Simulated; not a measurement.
In the unnamed program at the PBE level (PAW), LuBrO in the tetragonal phase (P4/nmm; Lu on 2c, Br on 2c, O on 2b) relaxes to a = 3.781 Å, c = 9.447 Å. O has 4 nearest neighbours from 2.19 Å (tetrahedral). Its formation energy from the elements is -2.81 eV/atom, with no fitted shifts.

The Kohn–Sham gap is 4.30 eV (direct). The valence maximum lies at Γ and the conduction minimum at Γ.

Measured, for comparison: V (Å³/atom) 19.73 [room temperature; 293 K; as given in COD 2214421: Acta Crystallographica Section E 63, i156 (2007)] against 22.51. The calculation is for a static lattice.

A phase with this formula and space group has been measured at room temperature (as given in COD 2214421: Acta Crystallographica Section E 63, i156 (2007)). The PBE relaxation kept the symmetry of its start; its stability against distortions is not shown here. The volume lies 14 % above the measured one (room temperature; 293 K; as given in COD 2214421: Acta Crystallographica Section E 63, i156 (2007)). A crystal of weakly bound layers computed without a dispersion correction: the cell and the soft elastic constants depend strongly on that. The references are the lowest solids computed at this level, not always the standard phases (solids in place of the gases). Spin–orbit coupling is left out wherever it is not named.

Potentials: the later of the program's two PAW sets.
